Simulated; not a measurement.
## Molecular dynamics of BClH₃N

input.yaml

```yaml
crystal:
  periodic: [false, false, false]
  atoms:
    - { symbol: B, position_ang: [-0.002959, 0.016864, 0.067441] }
    - { symbol: "N", position_ang: [-0.014279, -0.001603, 1.46452] }
    - { symbol: H, position_ang: [-0.864597, -0.090881, 2.019805] }
    - { symbol: H, position_ang: [0.840029, 0.074678, 2.013693] }
    - { symbol: H, position_ang: [1.017147, 0.123218, -0.548673] }
    - { symbol: Cl, position_ang: [-1.555641, -0.122275, -0.831786] }
basis:
  gaussian: { orbitals: "6-31G*" }
hamiltonian:
  xc: blyp
  dispersion: d4
md:
  timestep: 0.5
  n_steps: 500
  ensemble: nvt_langevin
  temperature: 200.0
  initial_velocities: maxwell_boltzmann
  seed: 577181
  friction: 0.001
  masses: [{ species: H, mass: 10.0 }]
```

Command:

```bash
$ dft run input.yaml --threads 1 --pin off --max-ram 2048MiB --backend cpu --events-out ev --progress --plain --runs-dir out
```

It starts from a relaxed structure.

Output, in part (step lines, the closing report, with atoms numbered from 0):

```
md step     0: t =     0.00 fs  T =   166.7 K  F+E_penalty+E_count = -14738.61255268 eV  E_kin = 0.129260 eV  (24 SCF iters)
md step     1: t =     0.50 fs  T =   170.0 K  F+E_penalty+E_count = -14738.61224844 eV  E_kin = 0.131834 eV  (28 SCF iters)
md step     2: t =     1.00 fs  T =   165.8 K  F+E_penalty+E_count = -14738.61124398 eV  E_kin = 0.128588 eV  (28 SCF iters)
md step     3: t =     1.50 fs  T =   165.9 K  F+E_penalty+E_count = -14738.60957933 eV  E_kin = 0.128673 eV  (28 SCF iters)
md step     4: t =     2.00 fs  T =   166.0 K  F+E_penalty+E_count = -14738.60728456 eV  E_kin = 0.128706 eV  (28 SCF iters)
md step     5: t =     2.50 fs  T =   160.6 K  F+E_penalty+E_count = -14738.60446391 eV  E_kin = 0.124548 eV  (28 SCF iters)
md step     6: t =     3.00 fs  T =   157.9 K  F+E_penalty+E_count = -14738.60123240 eV  E_kin = 0.122484 eV  (28 SCF iters)
md step     7: t =     3.50 fs  T =   152.6 K  F+E_penalty+E_count = -14738.59761792 eV  E_kin = 0.118337 eV  (28 SCF iters)
[... lines left out ...]
md step   497: t =   248.50 fs  T =   181.8 K  F+E_penalty+E_count = -14738.58013732 eV  E_kin = 0.140991 eV  (28 SCF iters)
md step   498: t =   249.00 fs  T =   181.2 K  F+E_penalty+E_count = -14738.57903571 eV  E_kin = 0.140544 eV  (28 SCF iters)
md step   499: t =   249.50 fs  T =   182.4 K  F+E_penalty+E_count = -14738.57751084 eV  E_kin = 0.141492 eV  (28 SCF iters)
md step   500: t =   250.00 fs  T =   179.7 K  F+E_penalty+E_count = -14738.57560639 eV  E_kin = 0.139403 eV  (25 SCF iters)
Total energy: -14738.57585750 eV, -541.6326725977 hartree
Atom 0 at    -0.242813     0.189314     0.094147 Å, force    -0.508756    -0.351362    -0.694882 eV/Å
Atom 1 at    -0.548518    -0.036987     1.425080 Å, force     0.302857     0.300415     1.192607 eV/Å
Atom 2 at    -1.237580    -0.693315     1.778315 Å, force    -0.175141    -0.303203    -0.248031 eV/Å
Atom 3 at    -0.084408     0.442419     2.209822 Å, force    -0.067415     0.024234    -0.496247 eV/Å
Atom 4 at     0.496530     1.019147    -0.301420 Å, force     0.368332     0.227548     0.077820 eV/Å
Atom 5 at    -1.089536    -0.802449    -1.173714 Å, force     0.080122     0.102367     0.168735 eV/Å
Dipole moment:     0.053335     0.093943     0.671745 e Å
```

The steps, from the saved trajectory:

| time (fs) | T (K) | potential energy less start (eV) |
| --- | --- | --- |
| 0 | 167 | 0.000 |
| 8 | 113 | 0.049 |
| 16 | 72 | 0.084 |
| 24 | 105 | 0.061 |
| 32 | 146 | 0.043 |
| 40 | 97 | 0.083 |
| 48 | 111 | 0.083 |
| 56 | 168 | 0.039 |
| 64 | 175 | 0.019 |
| 72 | 126 | 0.061 |
| 80 | 122 | 0.073 |
| 88 | 162 | 0.046 |
| 96 | 172 | 0.022 |
| 104 | 97 | 0.068 |
| 112 | 97 | 0.070 |
| 120 | 133 | 0.037 |
| 128 | 161 | 0.025 |
| 136 | 142 | 0.040 |
| 144 | 119 | 0.070 |
| 152 | 181 | 0.027 |
| 160 | 137 | 0.050 |
| 168 | 146 | 0.048 |
| 176 | 148 | 0.053 |
| 184 | 196 | 0.037 |
| 192 | 196 | 0.043 |
| 200 | 136 | 0.085 |
| 208 | 159 | 0.067 |
| 216 | 165 | 0.060 |
| 224 | 160 | 0.066 |
| 232 | 128 | 0.088 |
| 240 | 148 | 0.072 |
| 248 | 183 | 0.032 |

The run went to its last step. The mean temperature of the second half is 22 % below the set value. A run of 0.25 ps of so small a system gives no equilibrium averages.

The same pairs are bonded in the first frame and the last. Pairs count as bonded within 1.25 times the sum of covalent radii (0.12 Å more for H–H).

Last frame:

```xyz
6
Properties=species:S:1:pos:R:3
B -0.243 0.189 0.094
N -0.548 -0.037 1.425
H -1.238 -0.693 1.778
H -0.084 0.442 2.210
H 0.496 1.019 -0.301
Cl -1.089 -0.802 -1.174
```

Run time: 8.5 min on 1 thread of Arm Neoverse V2, on a shared host, peak memory 0.097 GiB.
